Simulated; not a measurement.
in.yaml

```yaml
crystal:
  periodic: [false, false, false]
  atoms:
    - {symbol: N, position_ang: [0.000000, 0.000000, 1.605500]}
    - {symbol: Be, position_ang: [0.000000, 0.000000, 1.605500]}
basis:
  gaussian: {orbitals: cc-pVDZ}
total_charge: 1
magnetization: {spin_polarized: false}
hamiltonian: {xc: {name: PBE}}
correlation: {method: bccd, electrons: outside_noble_gas}
accuracy: high
```

```sh
$ dft run in.yaml --threads 1 --pin off --events-out ev --progress --plain --max-ram 2393MiB
```

Question: One thing in this input was set wrong on purpose, beside settings that are merely unusual. What is the gravest fault, and what does the program do?

Answer: Atoms on top of each other. How the run ends: refused.
```
Error: two nuclei lie on one point
```

Time and hardware: the BCCD/cc-pVDZ run behind this (2 atoms in its input) lasted 0.03 s of wall time on one thread of Arm Neoverse V2. The host was shared, so the time is rough. The program was a development build.
